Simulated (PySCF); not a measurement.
**C5H5F: core binding energies at several levels of theory**

How much do the core binding energies of C5H5F (`C=C(F)C1=CC1`) depend on the level of theory, and what does each level cost?

The runs use PySCF 2.14.0, with density-fitted response routines of our own; the level of theory stands in each step. All values are computed, except where a source is named. Atoms count from 0, in the outputs and in this text.

**1. The molecule as given**

11 atoms, charge 0, multiplicity 1; geometry from: GFN2-xTB. The atoms were then displaced at random by about 0.01 Å, so the start is not that level's minimum.

Bonds of the start (Å): C0–C1 1.36, C1–F2 1.36, C1–C3 1.38, C3–C4 1.34, C4–C5 1.50, C5–C3 1.53, C0–H6 1.07, C0–H7 1.06, C4–H8 1.04, C5–H9 1.09, C5–H10 1.09.

**2. Geometry optimisation at PBE0-D3(BJ)/def2-SVP**

What the job is given:

```
{"job": {"xc": "PBE0", "basis": "def2-SVP", "d3": "d3bj", "grid": 1, "shake": 0.01, "kind": "geom"}, "charge": 0, "multiplicity": 1}
C      1.750900    -0.835380     0.580020
C      1.083560    -0.164600    -0.394200
F      1.731040     0.159790    -1.540980
C     -0.234880     0.254780    -0.368700
C     -1.313110     0.823930    -0.917360
C     -1.524620     0.265890     0.459290
H      1.229120    -1.072440     1.483120
H      2.779590    -1.078760     0.465970
H     -1.770390     1.353210    -1.692660
H     -2.091340    -0.657580     0.587760
H     -1.601780     0.925330     1.322070
```

Command:

```
OMP_NUM_THREADS=1 python probes_run.py task.json out
```

One launch serves the whole session: the jobs run in the order shown.

Output:

```text
step   0  E = -292.72162219  max force = 0.079353
step   1  E = -292.72694101  max force = 0.011799
step   2  E = -292.72790928  max force = 0.005851
step   3  E = -292.72809605  max force = 0.007764
step   4  E = -292.72839857  max force = 0.002507
step   5  E = -292.72841117  max force = 0.000912
step   6  E = -292.72841892  max force = 0.000632
step   7  E = -292.72842168  max force = 0.000529
step   8  E = -292.72842220  max force = 0.000882
step   9  E = -292.72842457  max force = 0.000673
step  10  E = -292.72842694  max force = 0.000563
step  11  E = -292.72842847  max force = 0.000400
optimisation converged
```

Wall time 47 s (1 thread of Arm Neoverse V1, shared host); peak memory 0.45 GiB.

Relaxation path:

```tsv
step	energy from step 0 (eV)	largest force component (eV/Å)
0	0.0000	4.0805
1	-0.1447	0.6067
2	-0.1711	0.3009
3	-0.1762	0.3992
4	-0.1844	0.1289
5	-0.1847	0.0469
6	-0.1849	0.0325
7	-0.1850	0.0272
8	-0.1850	0.0454
9	-0.1851	0.0346
10	-0.1852	0.0290
11	-0.1852	0.0206
```

Distances of close pairs at the start and the end, largest changes first:

```tsv
bond	before (Å)	after (Å)	change (Å)
C1–C3	1.384	1.433	+0.049
C4–H8	1.044	1.086	+0.042
C3–C5	1.533	1.496	-0.037
C3–C4	1.337	1.303	-0.034
C0–H7	1.063	1.091	+0.028
C1–F2	1.356	1.335	-0.021
C0–C1	1.358	1.337	-0.021
C0–H6	1.070	1.090	+0.020
```

The end geometry stands in the next job.

```tsv
at the end point	value
point group (found at 0.08 Å tolerance)	Cs
rotational constants (GHz, main isotopes)	7.430, 2.778, 2.050
dipole moment (D)	0.96
```

**3. X-ray photoelectron lines: SCAN, X2C**

What the job is given:

```
{"job": {"kind": "xps"}, "charge": 0, "multiplicity": 1}
C      1.805607    -0.790273     0.361394
C      1.053764    -0.129990    -0.525742
F      1.553819     0.230014    -1.710348
C     -0.312058     0.251719    -0.320405
C     -1.408538     0.824026    -0.731142
C     -1.461920     0.213778     0.635689
H      1.375993    -1.074016     1.321589
H      2.841410    -1.046832     0.135243
H     -1.955331     1.363085    -1.499139
H     -2.004717    -0.732159     0.793776
H     -1.448243     0.862503     1.526435
```

With the program's defaults for keys left out, this is: delta-SCF UKS SCAN, pcX-2 on the ionised atom, pcseg-1 elsewhere, spin-free X2C.

Output:

```text
ground state, core basis on atom 0 (C), 140 functions
  cycle   1  E = -293.19856553  |g| = 5.23e-01
  cycle   2  E = -293.14601702  |g| = 7.24e-01
  cycle   3  E = -293.25319770  |g| = 1.39e-01
  cycle   4  E = -293.25785314  |g| = 5.09e-02
  cycle   5  E = -293.25845888  |g| = 2.34e-02
  cycle   6  E = -293.25856981  |g| = 5.73e-03
  cycle   7  E = -293.25857230  |g| = 4.42e-03
  cycle   8  E = -293.25857885  |g| = 1.05e-03
  cycle   9  E = -293.25857898  |g| = 4.25e-04
  E(ground) = -293.26411862 Eh
hole in C 1s of atom 0
  cycle   1  E = -282.00285064  |g| = 1.51e+00
  cycle   2  E = -280.86613632  |g| = 1.99e+00
  cycle   3  E = -282.37225066  |g| = 6.16e-01
  cycle   4  E = -282.44400132  |g| = 5.02e-01
  cycle   5  E = -282.58446129  |g| = 1.27e-01
  cycle   6  E = -282.59171353  |g| = 5.94e-02
  cycle   7  E = -282.59329796  |g| = 1.42e-02
  cycle   8  E = -282.59335794  |g| = 9.29e-03
  cycle   9  E = -282.59340697  |g| = 2.82e-03
  cycle  10  E = -282.59341825  |g| = 2.01e-03
  cycle  11  E = -282.59342419  |g| = 9.74e-04
  cycle  12  E = -282.59342767  |g| = 8.64e-04
  cycle  13  E = -282.59342912  |g| = 4.25e-04
  E(ion) = -282.59910053 Eh   <S^2> = 0.7864   hole on atom = 1.000   binding energy = 290.210 eV
ground state, core basis on atom 1 (C), 140 functions
  cycle   1  E = -293.26376079  |g| = 6.16e-02
  cycle   2  E = -293.26303341  |g| = 5.74e-02
  cycle   3  E = -293.26318746  |g| = 5.13e-02
  cycle   4  E = -293.26391837  |g| = 9.22e-03
  cycle   5  E = -293.26394115  |g| = 2.04e-03
  cycle   6  E = -293.26394230  |g| = 6.98e-04
  cycle   7  E = -293.26394068  |g| = 1.92e-04
  E(ground) = -293.26930040 Eh
hole in C 1s of atom 1
  cycle   1  E = -281.91362624  |g| = 1.51e+00
  cycle   2  E = -278.36715598  |g| = 2.87e+00
  cycle   3  E = -281.80160820  |g| = 1.24e+00
  cycle   4  E = -282.37299211  |g| = 5.27e-01
  cycle   5  E = -282.34449431  |g| = 4.45e-01
  cycle   6  E = -282.45081068  |g| = 2.18e-01
  cycle   7  E = -282.48246707  |g| = 5.25e-02
  cycle   8  E = -282.48375562  |g| = 3.20e-02
  cycle   9  E = -282.48455780  |g| = 1.51e-02
  cycle  10  E = -282.48498309  |g| = 1.23e-02
  cycle  11  E = -282.48543469  |g| = 1.07e-02
  cycle  12  E = -282.48607596  |g| = 7.97e-03
  cycle  13  E = -282.48638841  |g| = 4.79e-03
  cycle  14  E = -282.48643048  |g| = 2.40e-03
  cycle  15  E = -282.48644773  |g| = 1.23e-03
  cycle  16  E = -282.48644657  |g| = 1.06e-03
  cycle  17  E = -282.48644785  |g| = 5.71e-04
  cycle  18  E = -282.48644896  |g| = 2.48e-04
  E(ion) = -282.49189082 Eh   <S^2> = 0.9771   hole on atom = 1.000   binding energy = 293.268 eV
ground state, core basis on atom 2 (F), 140 functions
  cycle   1  E = -293.30238321  |g| = 1.19e-01
  cycle   2  E = -293.30130644  |g| = 8.68e-02
  cycle   3  E = -293.30115538  |g| = 8.49e-02
  cycle   4  E = -293.30257131  |g| = 1.95e-02
  cycle   5  E = -293.30268458  |g| = 2.04e-03
  cycle   6  E = -293.30268631  |g| = 8.85e-04
  cycle   7  E = -293.30268562  |g| = 2.22e-04
  E(ground) = -293.31002524 Eh
hole in F 1s of atom 2
  cycle   1  E = -266.93028156  |g| = 2.58e+00
  cycle   2  E = -265.31670428  |g| = 2.62e+00
  cycle   3  E = -267.07182935  |g| = 1.14e+00
  cycle   4  E = -267.68050465  |g| = 5.48e-01
  cycle   5  E = -267.76915715  |g| = 3.22e-01
  cycle   6  E = -267.81977888  |g| = 1.24e-01
  cycle   7  E = -267.82686454  |g| = 5.63e-02
  cycle   8  E = -267.82874419  |g| = 7.94e-03
  cycle   9  E = -267.82878285  |g| = 4.51e-03
  cycle  10  E = -267.82880091  |g| = 2.30e-03
  cycle  11  E = -267.82881413  |g| = 2.23e-03
  cycle  12  E = -267.82879750  |g| = 2.00e-03
  cycle  13  E = -267.82875980  |g| = 9.73e-04
  cycle  14  E = -267.82875924  |g| = 5.81e-04
  cycle  15  E = -267.82876052  |g| = 3.93e-04
  E(ion) = -267.84277614 Eh   <S^2> = 0.7574   hole on atom = 1.000   binding energy = 692.999 eV
ground state, core basis on atom 3 (C), 140 functions
  cycle   1  E = -293.26023266  |g| = 9.32e-02
  cycle   2  E = -293.25836966  |g| = 1.30e-01
  cycle   3  E = -293.26099331  |g| = 2.22e-02
  cycle   4  E = -293.26100663  |g| = 1.66e-02
  cycle   5  E = -293.26109009  |g| = 1.50e-03
  cycle   6  E = -293.26109074  |g| = 9.74e-04
  cycle   7  E = -293.26109074  |g| = 1.91e-04
  E(ground) = -293.26719691 Eh
hole in C 1s of atom 3
  cycle   1  E = -281.98354305  |g| = 1.52e+00
  cycle   2  E = -280.85164677  |g| = 2.11e+00
  cycle   3  E = -282.43404214  |g| = 5.26e-01
  cycle   4  E = -282.49720644  |g| = 3.43e-01
  cycle   5  E = -282.54716870  |g| = 1.65e-01
  cycle   6  E = -282.55976906  |g| = 7.87e-02
  cycle   7  E = -282.56339075  |g| = 1.81e-02
  cycle   8  E = -282.56385375  |g| = 1.37e-02
  cycle   9  E = -282.56419730  |g| = 1.07e-02
  cycle  10  E = -282.56453589  |g| = 1.00e-02
  cycle  11  E = -282.56502065  |g| = 5.99e-03
  cycle  12  E = -282.56511322  |g| = 3.23e-03
  cycle  13  E = -282.56516162  |g| = 2.18e-03
  cycle  14  E = -282.56516644  |g| = 1.01e-03
  cycle  15  E = -282.56516687  |g| = 4.34e-04
  E(ion) = -282.56992401 Eh   <S^2> = 0.9335   hole on atom = 1.000   binding energy = 291.088 eV
ground state, core basis on atom 4 (C), 140 functions
  cycle   1  E = -293.25968745  |g| = 6.08e-02
  cycle   2  E = -293.25896535  |g| = 5.78e-02
  cycle   3  E = -293.25912992  |g| = 5.06e-02
  cycle   4  E = -293.25982739  |g| = 8.82e-03
  cycle   5  E = -293.25984791  |g| = 1.94e-03
  cycle   6  E = -293.25984780  |g| = 5.97e-04
  cycle   7  E = -293.25984724  |g| = 1.68e-04
  E(ground) = -293.26564442 Eh
hole in C 1s of atom 4
  cycle   1  E = -281.98634470  |g| = 1.51e+00
  cycle   2  E = -280.49230160  |g| = 2.16e+00
  cycle   3  E = -282.35293960  |g| = 6.26e-01
  cycle   4  E = -282.44844993  |g| = 4.38e-01
  cycle   5  E = -282.55656429  |g| = 2.12e-01
  cycle   6  E = -282.58038051  |g| = 5.02e-02
  cycle   7  E = -282.58161277  |g| = 1.47e-02
  cycle   8  E = -282.58176872  |g| = 7.78e-03
  cycle   9  E = -282.58183062  |g| = 4.11e-03
  cycle  10  E = -282.58187681  |g| = 3.14e-03
  cycle  11  E = -282.58191780  |g| = 3.25e-03
  cycle  12  E = -282.58194744  |g| = 1.55e-03
  cycle  13  E = -282.58195788  |g| = 6.98e-04
  cycle  14  E = -282.58195905  |g| = 5.85e-04
  cycle  15  E = -282.58195999  |g| = 2.20e-04
  E(ion) = -282.58745179 Eh   <S^2> = 0.8292   hole on atom = 1.000   binding energy = 290.568 eV
ground state, core basis on atom 5 (C), 140 functions
  cycle   1  E = -293.25823793  |g| = 5.89e-02
  cycle   2  E = -293.25777290  |g| = 4.49e-02
  cycle   3  E = -293.25755442  |g| = 5.22e-02
  cycle   4  E = -293.25833504  |g| = 9.17e-03
  cycle   5  E = -293.25835744  |g| = 9.91e-04
  cycle   6  E = -293.25835569  |g| = 4.36e-04
  E(ground) = -293.26361462 Eh
hole in C 1s of atom 5
  cycle   1  E = -281.98914621  |g| = 1.51e+00
  cycle   2  E = -281.13840803  |g| = 1.93e+00
  cycle   3  E = -282.48571920  |g| = 3.93e-01
  cycle   4  E = -282.50746802  |g| = 2.85e-01
  cycle   5  E = -282.54828040  |g| = 1.32e-01
  cycle   6  E = -282.55778089  |g| = 4.92e-02
  cycle   7  E = -282.55868070  |g| = 1.39e-02
  cycle   8  E = -282.55876059  |g| = 6.00e-03
  cycle   9  E = -282.55878408  |g| = 2.62e-03
  cycle  10  E = -282.55878826  |g| = 2.16e-03
  cycle  11  E = -282.55879310  |g| = 1.17e-03
  cycle  12  E = -282.55879500  |g| = 8.15e-04
  cycle  13  E = -282.55879799  |g| = 8.14e-04
  cycle  14  E = -282.55879332  |g| = 7.52e-04
  cycle  15  E = -282.55878267  |g| = 3.16e-04
  E(ion) = -282.56313935 Eh   <S^2> = 0.7731   hole on atom = 1.000   binding energy = 291.175 eV
```

It took 44 s on 1 thread of Arm Neoverse V1, shared host; peak memory 0.52 GiB.

The holes in one table. −ε is the ground-state orbital energy:

```tsv
hole	stands for	environment	ΔSCF (eV)	−ε (eV)	⟨S²⟩
C1s on C0	C0	terminal =CH2 carbon	290.21	273.9	0.786
C1s on C1	C1	fully substituted alkene carbon	293.27 (doubtful)	276.5	0.977
F1s on F2	F2	vinylic fluorine	693.00	667.2	0.757
C1s on C3	C3	fully substituted alkene carbon	291.09 (doubtful)	274.5	0.933
C1s on C4	C4	alkene CH	290.57	274.4	0.829
C1s on C5	C5	three-membered-ring carbon	291.17	274.3	0.773
```

Doubtful: the ion did not converge, its hole moved, or its ⟨S²⟩ is well above 0.75.

**4. X-ray photoelectron lines: B3LYP, X2C**

The job, as its differences from that of step 3:

```diff
@@ -1,2 +1,2 @@
-{"job": {"kind": "xps"}, "charge": 0, "multiplicity": 1}
+{"job": {"kind": "xps", "xc": "B3LYP"}, "charge": 0, "multiplicity": 1}
 C      1.805607    -0.790273     0.361394
```

Method: delta-SCF UKS B3LYP, pcX-2 on the ionised atom, pcseg-1 elsewhere, spin-free X2C.

Output:

```text
ground state, core basis on atom 0 (C), 140 functions
  cycle   1  E = -293.33852039  |g| = 5.00e-01
  cycle   2  E = -293.29370125  |g| = 6.94e-01
  cycle   3  E = -293.38840398  |g| = 9.78e-02
  cycle   4  E = -293.39060610  |g| = 4.23e-02
  cycle   5  E = -293.39102045  |g| = 1.29e-02
  cycle   6  E = -293.39105411  |g| = 3.31e-03
  cycle   7  E = -293.39105585  |g| = 1.58e-03
  cycle   8  E = -293.39105594  |g| = 2.84e-04
  E(ground) = -293.39085104 Eh
hole in C 1s of atom 0
  cycle   1  E = -282.13744674  |g| = 1.51e+00
  cycle   2  E = -281.24447078  |g| = 1.91e+00
  cycle   3  E = -282.58480526  |g| = 4.94e-01
  cycle   4  E = -282.63071488  |g| = 4.01e-01
  cycle   5  E = -282.71570137  |g| = 8.36e-02
  cycle   6  E = -282.71873232  |g| = 3.10e-02
  cycle   7  E = -282.71919109  |g| = 5.49e-03
  cycle   8  E = -282.71920771  |g| = 3.19e-03
  cycle   9  E = -282.71921685  |g| = 1.29e-03
  cycle  10  E = -282.71922110  |g| = 1.03e-03
  cycle  11  E = -282.71922194  |g| = 2.77e-04
  E(ion) = -282.71900512 Eh   <S^2> = 0.7690   hole on atom = 1.000   binding energy = 290.396 eV
ground state, core basis on atom 1 (C), 140 functions
  cycle   1  E = -293.39552151  |g| = 4.91e-02
  cycle   2  E = -293.39520760  |g| = 4.72e-02
  cycle   3  E = -293.39558379  |g| = 2.17e-02
  cycle   4  E = -293.39568429  |g| = 6.64e-03
  cycle   5  E = -293.39569386  |g| = 7.54e-04
  cycle   6  E = -293.39569569  |g| = 2.96e-04
  E(ground) = -293.39544185 Eh
hole in C 1s of atom 1
  cycle   1  E = -282.05097153  |g| = 1.52e+00
  cycle   2  E = -280.06418231  |g| = 2.45e+00
  cycle   3  E = -282.41952253  |g| = 6.23e-01
  cycle   4  E = -282.55162827  |g| = 3.82e-01
  cycle   5  E = -282.60852205  |g| = 9.30e-02
  cycle   6  E = -282.61073242  |g| = 5.84e-02
  cycle   7  E = -282.61249139  |g| = 1.52e-02
  cycle   8  E = -282.61259569  |g| = 5.39e-03
  cycle   9  E = -282.61262208  |g| = 3.23e-03
  cycle  10  E = -282.61263447  |g| = 1.45e-03
  cycle  11  E = -282.61264286  |g| = 8.67e-04
  cycle  12  E = -282.61264628  |g| = 6.45e-04
  cycle  13  E = -282.61264897  |g| = 3.15e-04
  E(ion) = -282.61239007 Eh   <S^2> = 0.7898   hole on atom = 1.000   binding energy = 293.422 eV
ground state, core basis on atom 2 (F), 140 functions
  cycle   1  E = -293.44032562  |g| = 8.46e-02
  cycle   2  E = -293.44001465  |g| = 5.99e-02
  cycle   3  E = -293.44028380  |g| = 4.05e-02
  cycle   4  E = -293.44051329  |g| = 7.04e-03
  cycle   5  E = -293.44052548  |g| = 6.86e-04
  cycle   6  E = -293.44052530  |g| = 2.22e-04
  E(ground) = -293.44031891 Eh
hole in F 1s of atom 2
  cycle   1  E = -267.07923663  |g| = 2.60e+00
  cycle   2  E = -266.74014186  |g| = 2.29e+00
  cycle   3  E = -267.79943628  |g| = 6.19e-01
  cycle   4  E = -267.87603748  |g| = 4.71e-01
  cycle   5  E = -267.98086829  |g| = 8.22e-02
  cycle   6  E = -267.98335832  |g| = 4.23e-02
  cycle   7  E = -267.98413969  |g| = 1.28e-02
  cycle   8  E = -267.98423291  |g| = 2.74e-03
  cycle   9  E = -267.98423760  |g| = 7.11e-04
  cycle  10  E = -267.98423806  |g| = 2.18e-04
  E(ion) = -267.98411428 Eh   <S^2> = 0.7549   hole on atom = 1.000   binding energy = 692.699 eV
ground state, core basis on atom 3 (C), 140 functions
  cycle   1  E = -293.39263854  |g| = 6.47e-02
  cycle   2  E = -293.39186499  |g| = 8.30e-02
  cycle   3  E = -293.39301413  |g| = 1.70e-02
  cycle   4  E = -293.39303748  |g| = 1.23e-02
  cycle   5  E = -293.39307767  |g| = 6.83e-04
  cycle   6  E = -293.39307759  |g| = 1.55e-04
  E(ground) = -293.39279962 Eh
hole in C 1s of atom 3
  cycle   1  E = -282.12036178  |g| = 1.53e+00
  cycle   2  E = -281.21965337  |g| = 2.01e+00
  cycle   3  E = -282.60527621  |g| = 4.39e-01
  cycle   4  E = -282.65908037  |g| = 2.58e-01
  cycle   5  E = -282.68781538  |g| = 5.89e-02
  cycle   6  E = -282.68928508  |g| = 2.21e-02
  cycle   7  E = -282.68954475  |g| = 8.81e-03
  cycle   8  E = -282.68961483  |g| = 3.63e-03
  cycle   9  E = -282.68965958  |g| = 2.33e-03
  cycle  10  E = -282.68968581  |g| = 1.90e-03
  cycle  11  E = -282.68970123  |g| = 7.35e-04
  cycle  12  E = -282.68970379  |g| = 3.84e-04
  E(ion) = -282.68942256 Eh   <S^2> = 0.7854   hole on atom = 1.000   binding energy = 291.254 eV
ground state, core basis on atom 4 (C), 140 functions
  cycle   1  E = -293.39166146  |g| = 4.71e-02
  cycle   2  E = -293.39119498  |g| = 4.91e-02
  cycle   3  E = -293.39162548  |g| = 2.63e-02
  cycle   4  E = -293.39179948  |g| = 2.98e-03
  cycle   5  E = -293.39180074  |g| = 5.49e-04
  cycle   6  E = -293.39180101  |g| = 1.69e-04
  E(ground) = -293.39171468 Eh
hole in C 1s of atom 4
  cycle   1  E = -282.12185734  |g| = 1.52e+00
  cycle   2  E = -280.90596155  |g| = 2.09e+00
  cycle   3  E = -282.56525741  |g| = 5.03e-01
  cycle   4  E = -282.63408879  |g| = 3.44e-01
  cycle   5  E = -282.69997354  |g| = 1.24e-01
  cycle   6  E = -282.70713490  |g| = 2.46e-02
  cycle   7  E = -282.70745843  |g| = 7.66e-03
  cycle   8  E = -282.70749742  |g| = 4.27e-03
  cycle   9  E = -282.70751190  |g| = 1.63e-03
  cycle  10  E = -282.70752261  |g| = 1.38e-03
  cycle  11  E = -282.70752433  |g| = 4.34e-04
  E(ion) = -282.70744812 Eh   <S^2> = 0.7775   hole on atom = 1.000   binding energy = 290.734 eV
ground state, core basis on atom 5 (C), 140 functions
  cycle   1  E = -293.39018592  |g| = 4.29e-02
  cycle   2  E = -293.39015161  |g| = 1.94e-02
  cycle   3  E = -293.39016478  |g| = 1.76e-02
  cycle   4  E = -293.39023435  |g| = 4.19e-03
  cycle   5  E = -293.39024112  |g| = 3.53e-04
  E(ground) = -293.39009318 Eh
hole in C 1s of atom 5
  cycle   1  E = -282.12427709  |g| = 1.51e+00
  cycle   2  E = -281.49508875  |g| = 1.82e+00
  cycle   3  E = -282.64953156  |g| = 2.91e-01
  cycle   4  E = -282.68075631  |g| = 9.96e-02
  cycle   5  E = -282.68453053  |g| = 4.44e-02
  cycle   6  E = -282.68540036  |g| = 1.53e-02
  cycle   7  E = -282.68551111  |g| = 3.92e-03
  cycle   8  E = -282.68551675  |g| = 2.16e-03
  cycle   9  E = -282.68552009  |g| = 8.64e-04
  cycle  10  E = -282.68552048  |g| = 5.86e-04
  cycle  11  E = -282.68552065  |g| = 9.62e-05
  E(ion) = -282.68534059 Eh   <S^2> = 0.7612   hole on atom = 1.000   binding energy = 291.291 eV
```

Run time: 42 s. Hardware: 1 thread of Arm Neoverse V1, shared host; peak memory 0.54 GiB.

The holes in one table. −ε is the ground-state orbital energy:

```tsv
hole	stands for	environment	ΔSCF (eV)	−ε (eV)	⟨S²⟩
C1s on C0	C0	terminal =CH2 carbon	290.40	277.3	0.769
C1s on C1	C1	fully substituted alkene carbon	293.42	279.8	0.790
F1s on F2	F2	vinylic fluorine	692.70	672.6	0.755
C1s on C3	C3	fully substituted alkene carbon	291.25	277.8	0.785
C1s on C4	C4	alkene CH	290.73	277.8	0.777
C1s on C5	C5	three-membered-ring carbon	291.29	277.7	0.761
```

(Continued in part 2 of 4.)
